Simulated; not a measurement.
Reaction (substitution at a C–C bond): `FCC=C=S` + NH₃ → `NC=C=S` + fluoromethane

Gas-phase electronic energies from the program, PBE0-D4/def2-TZVP geometries. CCSD(T)/CBS is the MP2 limit (def2-TZVPP, def2-QZVPP) plus CCSD(T) − MP2 in def2-TZVPP, frozen cores. This one scheme is used for every species. Functionals use def2-TZVPP. B3LYP here is the variant with VWN-RPA as its local correlation; programs differ in this. Each species was taken in one conformer, which may not be the lowest.

`FCC=C=S`:

Cartesian coordinates in Å:
```
F 1.458 -0.658 -1.191
C 0.662 -0.720 -0.058
C 0.031 0.603 0.216
C -1.250 0.812 0.058
S -2.772 1.036 -0.117
H 1.310 -1.015 0.771
H -0.096 -1.489 -0.219
H 0.656 1.430 0.540
```

NH₃:

Cartesian coordinates in Å:
```
N 0.076 0.222 -0.157
H 0.878 -0.239 0.255
H -0.535 0.491 0.605
H -0.418 -0.473 -0.703
```

`NC=C=S`:

```xyz
7

N     0.050   -0.169   -1.170
C     0.464    0.050    0.156
C    -0.270   -0.101    1.232
S    -1.130   -0.332    2.510
H    -0.946   -0.326   -1.245
H     0.317    0.591   -1.782
H     1.515    0.288    0.299
```

`CF`:

Cartesian coordinates in Å:
```
C -0.011 0.051 0.032
F 0.233 -1.098 -0.686
H -0.380 -0.220 1.024
H -0.760 0.648 -0.493
H 0.918 0.619 0.124
```

(1) Is it downhill or uphill in electronic energy at CCSD(T)/CBS, and by how much? (An estimate is asked.)

(2) What do these levels give: revPBE-D4, BLYP-D4, PBE0-D4, B3LYP-D4, B2PLYP, PBE-QIDH, PBE, r2SCANh, BHLYP, LC-ωPBE, MP2/def2-TZVPP, HF/CBS(def2)? (Estimate.)

Largest T1 diagnostic among the species: 0.016.

Answers

(1) Computed: Uphill: ΔE = +0.58 eV.

(2) The program gave: revPBE-D4 0.54, BLYP-D4 0.53, PBE0-D4 0.54, B3LYP-D4 0.53, B2PLYP 0.56, PBE-QIDH 0.57, PBE 0.53, r2SCANh 0.57, BHLYP 0.51, LC-ωPBE 0.52, MP2/def2-TZVPP 0.64, HF/CBS(def2) 0.48 eV.

In def2-TZVPP, CCSD(T) changes the Hartree–Fock value by +0.10 eV (the triples alone add +0.02 eV) and MP2 changes it by +0.16 eV. Leaving LDA and LC-ωPBE aside and taking each functional with its dispersion term where it has one, the values, not all of them listed here, spread over 0.07 eV, from BHLYP-D4 to B97M-V. At CCSD(T), def2-SVP lies −0.10 eV from the extrapolated value and def2-TZVPP −0.00 eV.

Wall-clock times of runs on species here (4 to 8 atoms): BLYP-D4/def2-TZVPP single point (4 runs), 0.46 to 2.5 s each; PBE0-D4/def2-TZVPP single point (4 runs), 0.46 to 2.4 s each; PBE-D4/def2-TZVPP single point (4 runs), 0.7 to 2.9 s each; B97M-V/def2-TZVPP single point (4 runs), 1.2 to 6 s each; PBE0-D4/def2-TZVP relaxation (4 runs), 2.4 to 26 s each; PBE0-D4/def2-TZVP vibrational analysis (4 runs), 7.5 s to 1.7 min each. They ran on 2 threads of AMD EPYC 7R13 or Intel Xeon Platinum 8488C (where recorded). Some hosts were shared, and the program was a development build.
